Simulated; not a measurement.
Dielectric constant ε0 (ions relaxed) of zinc-blende BAs at several levels of theory

No measured value is used here.

```csv
level (code),value,cell (Å³/atom)
LDA,9.78,13.25
BLYP,9.82,14.45
PBE,9.94,13.90
PBEsol,9.97,13.55
revPBE,9.98,14.11
RPBE,9.98,14.18
PBE-D3(BJ),9.85,13.52
r²SCAN,[?],13.68
```

Problem. Some entries are withheld; supply them.

Solution. 
- r²SCAN, value: 9.35

PBE-D3(BJ): the dispersion coefficients are held fixed in the derivatives. Each level is taken at its own relaxed cell. Cutoffs differ between the levels. The program's density-functional and Hartree–Fock values are scalar-relativistic unless marked +SOC, with PAW data made under PBE.
